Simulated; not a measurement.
`C=C(C=N)OC`, 13 atoms. Total charge 0; spin multiplicity 1. All runs use 4 threads of a server CPU on a shared host. Correlated methods freeze the cores.

(1) How many basis functions does each run have, and how long does it take? RHF-MP2/def2-QZVPP energy; RKS r2SCAN0-D4/def2-TZVPP energy; direct RPA on PBE orbitals/def2-TZVPP energy; RKS PBE0-D4/def2-QZVPP energy; RKS B3LYP-D4/def2-TZVPP energy and forces; RHF-CCSD(T)/def2-SVP energy; RHF-CCSD(T)/def2-TZVPP energy; RKS PBE0-D4/def2-TZVP relaxation (12 steps); RKS PBE-D4/def2-TZVPP energy and forces; RKS ωB97M-V/def2-SVP energy; RKS PBE0-D4/def2-TZVP frequencies; RKS PBE0-D4/def2-SVP energy. (An estimate is asked.)

## Answers

(1) Computed: Other jobs shared the machine, so times are rough.

```csv
level,job,functions,wall time,peak host memory (GiB)
RKS PBE0-D4/def2-SVP,energy,119,1.3 s,0.26
RKS PBE-D4/def2-TZVPP,energy and forces,284,3.1 s,0.37
RKS ωB97M-V/def2-SVP,energy,119,4.7 s,0.36
RKS r2SCAN0-D4/def2-TZVPP,energy,284,6 s,0.73
RKS B3LYP-D4/def2-TZVPP,energy and forces,284,6 s,0.85
direct RPA on PBE orbitals/def2-TZVPP,energy,284,7.5 s,0.81
RKS PBE0-D4/def2-QZVPP,energy,552,9.5 s,2
RHF-CCSD(T)/def2-SVP,energy,119,12 s,0.75
RHF-MP2/def2-QZVPP,energy,552,40 s,4.4
RKS PBE0-D4/def2-TZVP,relaxation (12 steps),228,50 s,0.64
RKS PBE0-D4/def2-TZVP,frequencies,228,3.8 min,0.67
RHF-CCSD(T)/def2-TZVPP,energy,284,6.1 min,9.2
```

B3LYP here is the variant with VWN-RPA as its local correlation; programs differ in this.

Hardware for the timed runs behind this: 4 threads of Arm Neoverse V1. The machines were shared with other jobs. The program was a development build.
